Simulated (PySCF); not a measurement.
Constitutional and geometric isomers with formula C3H6O. All species are isolated molecules in the gas phase. One relaxed conformer stands for each flexible species; it need not be the lowest. Strings in code marks are SMILES. All members: neutral, multiplicity 1. Level: B3LYP-D3(BJ)/def2-TZVP (PySCF), beside PBE-D3(BJ)/def2-TZVP // B3LYP-D3(BJ)/def2-TZVP (PySCF) at the same geometries. B3LYP has the VWN-RPA correlation part, as in Gaussian.  Orbital energies are measured against the vacuum level.

```json
[
 {"species": "`C[C@@H]1CO1`", "HOMO, PBE (eV)": "-6.08", "HOMO, B3LYP-D3(BJ) (eV)": "-7.51"},
 {"species": "`OC1CC1` (H–O–C–C torsion 37°)", "HOMO, PBE (eV)": "-5.63", "HOMO, B3LYP-D3(BJ) (eV)": "-6.90"},
 {"species": "`CC(C)=O`", "HOMO, PBE (eV)": "-5.60", "HOMO, B3LYP-D3(BJ) (eV)": "-6.99"},
 {"species": "`C1COC1`", "HOMO, PBE (eV)": "-5.55", "HOMO, B3LYP-D3(BJ) (eV)": "-6.92"},
 {"species": "`C=COC` (C–C–O–C torsion 0°)", "HOMO, PBE (eV)": "-5.51", "HOMO, B3LYP-D3(BJ) (eV)": "withheld"},
 {"species": "`C/C=C\\O` (C–C–O–H torsion 0°)", "HOMO, PBE (eV)": "-5.25", "HOMO, B3LYP-D3(BJ) (eV)": "-6.25"},
 {"species": "`C/C=C/O` (C–C–O–H torsion 180°)", "HOMO, PBE (eV)": "-5.11", "HOMO, B3LYP-D3(BJ) (eV)": "-6.11"}
]
```

Fit y = a + b·x, y being the HOMO at the first level, to the 6 complete rows by least squares, with x = the PBE value in eV. Give a, b and the rms residual, and predict the withheld value.

Means of the 6 rows: x̄ = -5.5367, ȳ = -6.78 eV. Σ(x − x̄)² = 0.57233 and Σ(x − x̄)(y − ȳ) = 0.8608, so b = 1.504 and a = ȳ − b·x̄ = 1.547 eV. The rms residual is 0.088 eV. At x = -5.51 the line gives -6.74 eV. The run for `C=COC` (C–C–O–C torsion 0°) gave -6.50 eV, so the line is off by 0.24 eV, more than twice the rms residual.

Codes: PySCF.
